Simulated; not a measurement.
System: sulfur dioxide, SO$_{2}$, charge 0, multiplicity 1. 
Structure (B3LYP-D3(BJ)/def2-TZVP minimum search):
```
S
O 1 1.4386
O 1 1.4386 2 118.87
```
Charge 0, spin multiplicity 1.

Parts of the frozen-core correlation energy in STO-3G (hartree). Frozen orbitals: 7; correlated occupied orbitals by spin: 9 and 9; virtual: 3 and 3. Spin-orbit coupling is left out. No relativistic terms. The restricted reference is unstable. The program attaches cautions to this run: large difference.

```json
[
 {"term": "reference (HF)", "value": "-540.60746"},
 {"term": "MP2 opposite-spin", "value": "-0.14743"},
 {"term": "MP2 same-spin", "value": "___"},
 {"term": "CCSD correlation", "value": "___"},
 {"term": "(T)", "value": "___"},
 {"term": "FCI minus CCSD(T)", "value": "-0.00123"},
 {"term": "T1 diagnostic", "value": "0.032"},
 {"term": "largest doubles amplitude", "value": "0.297"}
]
```

Question: What belongs in the gaps?

Answer: 
- MP2 same-spin, value: -0.04720
- CCSD correlation, value: -0.19145
- (T), value: -0.01947
